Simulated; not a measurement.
A nudged elastic band was laid between two geometries of CH5B + FH (9 atoms, charge 0, multiplicity 1).

The calculation used an electronic-structure code, RKS B3LYP-D4/cc-pVDZ.

```json
{
  "movable images": "7",
  "climbing image": "yes",
  "spring": "5.0 eV/Å²",
  "optimiser": "quadratic models (default)",
  "start path": "through a guess of the saddle point",
  "force threshold": "0.05 eV/Å",
  "iteration limit": "60",
  "end points": "relaxed"
}
```

Initial state:

```xyz
9
Properties=species:S:1:pos:R:3
B 0.081 -0.121 0.041
H 0.133 -0.436 1.217
C 1.397 -0.057 -0.801
H 1.590 -1.100 -1.132
H 1.309 0.543 -1.721
H 2.290 0.260 -0.240
H -1.001 -0.166 -0.492
F -0.100 1.924 0.735
H -0.110 1.555 1.592
```

Final state:

```xyz
9
Properties=species:S:1:pos:R:3
B 0.000 0.659 -0.579
H 0.092 -0.387 2.370
C 1.396 0.062 -0.929
H 1.461 -1.009 -0.675
H 1.519 0.114 -2.029
H 2.238 0.607 -0.473
H -1.048 0.085 -0.766
F -0.092 1.900 -0.072
H 0.022 0.370 2.351
```

(1) What changes between the two ends?

(2) Give the energies along the band, and the barrier.

(3) What is the geometry of the highest image?

(4) What are the harmonic wavenumbers there?

## Answers

(1) Bonds broken: B1–H2, F8–H9. Bonds formed: B1–F8, H2–H9. CH5B + FH becomes CH4BF + H2.

(2) The forces met the threshold. The highest image is number 2 of 0 to 8, 10.2 kcal/mol above the first end and 40.8 kcal/mol above the last; the last end lies 30.5 kcal/mol below the first. A vibrational analysis at the climbing image gives one clearly imaginary mode, 1106i cm⁻¹: a first-order saddle point. The orbitals stay closed-shell, which can raise the energy where a bond breaks towards radicals; this wasn't checked here.

| image | path coordinate (Å) | energy (kcal/mol) | B1–H2 (Å) | F8–H9 (Å) | B1–F8 (Å) |
| --- | --- | --- | --- | --- | --- |
| 0 | 0.00 | 0.0 | 1.22 | 0.93 | 2.17 |
| 1 | 0.49 | 1.6 | 1.24 | 0.95 | 2.04 |
| 2 | 0.97 | 10.2 | 1.34 | 1.17 | 1.68 |
| 3 | 1.36 | -4.9 | 1.55 | 1.54 | 1.47 |
| 4 | 1.74 | -20.5 | 1.87 | 1.92 | 1.38 |
| 5 | 2.13 | -27.2 | 2.21 | 2.26 | 1.35 |
| 6 | 2.51 | -29.7 | 2.54 | 2.55 | 1.35 |
| 7 | 2.90 | -30.4 | 2.86 | 2.75 | 1.34 |
| 8 | 3.29 | -30.5 | 3.13 | 2.87 | 1.34 |

(3) 
```xyz
9
Properties=species:S:1:pos:R:3:forces:R:3
B 0.040 0.216 0.024 0.00 0.00 0.00
H 0.129 -0.163 1.310 0.00 0.00 0.00
C 1.380 -0.001 -0.759 0.00 0.00 0.00
H 1.530 -1.077 -0.959 0.00 0.00 0.00
H 1.331 0.496 -1.744 0.00 0.00 0.00
H 2.271 0.372 -0.231 0.00 0.00 0.00
H -1.044 -0.103 -0.385 0.00 0.00 0.00
F -0.078 1.787 0.612 0.00 0.00 0.00
H 0.030 0.875 1.331 0.00 0.00 0.00
```

(4) 1106i, 174, 289, 568, 670, 820, 902, 984, 1059, 1083, 1173, 1310, 1348, 1434, 1442, 1902, 2161, 2640, 3023, 3084, 3108 cm⁻¹.

Run time: 2 min on 1 thread of Intel(R) Xeon(R) 6975P-C (Granite Rapids), with other jobs on the host, peak memory 0.14 GiB.
